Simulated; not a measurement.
C3H6Cl, charge -1, singlet, at the geometry of the source list (a gas-phase anion, which may not be bound at this level); the program with PBE/6-31G*.

The input:
Input:
```yaml
crystal:
  periodic: [false, false, false]
  atoms:
    - {symbol: C, position_ang: [0.04979000, -0.68414400, 0.00000000]}
    - {symbol: C, position_ang: [1.52274800, -0.28696800, 0.00000000]}
    - {symbol: C, position_ang: [-0.84283900, 0.54112100, 0.00000000]}
    - {symbol: H, position_ang: [-0.17910800, -1.29391700, 0.87920100]}
    - {symbol: H, position_ang: [-0.17910800, -1.29391700, -0.87920100]}
    - {symbol: Cl, position_ang: [-2.57564900, 0.09794300, 0.00000000]}
    - {symbol: H, position_ang: [1.77204300, 0.30590400, -0.88473000]}
    - {symbol: H, position_ang: [1.77204300, 0.30590400, 0.88473000]}
    - {symbol: H, position_ang: [-0.66995800, 1.15403600, 0.88646000]}
    - {symbol: H, position_ang: [-0.66995800, 1.15403600, -0.88646000]}
basis:
  gaussian:
    orbitals: 6-31G*
    symmetry_tolerance_ang: 0.01
hamiltonian:
  xc: pbe
total_charge: -1
```

The log (banner, timings and long lists left out):

```
Functional definition: PBE
992 factors; their error is unknown
mean field evaluation 1: about -15712.7542 eV, gradient 4.9e1 eV
mean field evaluation 2: about -15667.8651 eV, gradient 1.1e2 eV
mean field evaluation 4: about -15719.1692 eV, gradient 1.0e1 eV
mean field evaluation 8: about -15719.4692 eV, gradient 2.1e-1 eV
mean field evaluation 16: about -15719.4063 eV, gradient 2.5e-4 eV
mean field -15719.40634477 eV, -577.6775281742 hartree, gradient 4.8e-5 eV, S^2 0.000000; 0 other end points of the search recorded, 0 dependent functions left out
reference -15719.40637137 eV, -577.6775291516 hartree; 21, 21 occupied and 55, 55 virtual orbitals, 992 factors
Total energy: -15719.40637137 eV, -577.6775291516 hartree
```
